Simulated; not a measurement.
# Energy profile

The step: C₃H₇F (CC(C)F) → C₃H₆ (C=CC) + HF; bonds formed: F1–H8; bonds broken: F1–C2, C5–H8 (atoms numbered as in the saddle structure below).

| atom | x (Å) | y (Å) | z (Å) |
| --- | --- | --- | --- |
| F1 | 1.2826 | -1.3742 | 0.2009 |
| C2 | 0.3448 | 0.3069 | -0.1582 |
| C3 | -0.6790 | -0.1857 | -1.1013 |
| H4 | 1.2470 | 0.7264 | -0.5896 |
| C5 | 0.1020 | 0.4934 | 1.2094 |
| H6 | 0.7263 | 1.1878 | 1.7590 |
| H7 | -0.9068 | 0.3384 | 1.5767 |
| H8 | 0.7319 | -0.6402 | 1.1322 |
| H9 | -1.4175 | -0.8054 | -0.5928 |
| H10 | -1.1950 | 0.6926 | -1.5099 |
| H11 | -0.2365 | -0.7401 | -1.9262 |

Electronic energies by CCSD(T) at an estimated basis limit (MP2 extrapolated from triple and quadruple zeta, plus CCSD(T) − MP2 in triple zeta), on PBE0-D4/def2-TZVP structures; C$_{3}$H$_{7}$F, singlet; no counterpoise correction. Computed with an electronic-structure code (basis: def2-TZVPP and def2-QZVPP); correlated methods freeze the cores. Extrapolation: Hartree–Fock as exp(−7.88 √X), correlation as X^−2.97.

Question: Give the profile in kJ/mol, counted from the start structure. (Judge from chemistry; the value comes from the calculation.)

Answer: Computed:
| point | kJ/mol |
| --- | --- |
| start structure | 0.0 |
| saddle | 254.2 |
| end structure | 50.7 |
| separated: HF (F1, H8; singlet) + C$_{3}$H$_{6}$ (linked as [CH2][CH][CH3]; C2, C3, H4, C5, H6, H7, H9, H10, H11; singlet) | 72.5 |

T1 diagnostic: at most 0.019.

For scale, one of the runs: CCSD(T)/def2-TZVPP, 222 basis functions, launched by `dft run in.yaml --threads 4 --pin off --events-out ev --progress --plain --max-ram 9574MiB`. The run took 50 s on 4 CPU threads of an Intel Xeon Platinum 8259CL (shared host), with 3.8 GiB of host memory at its peak.
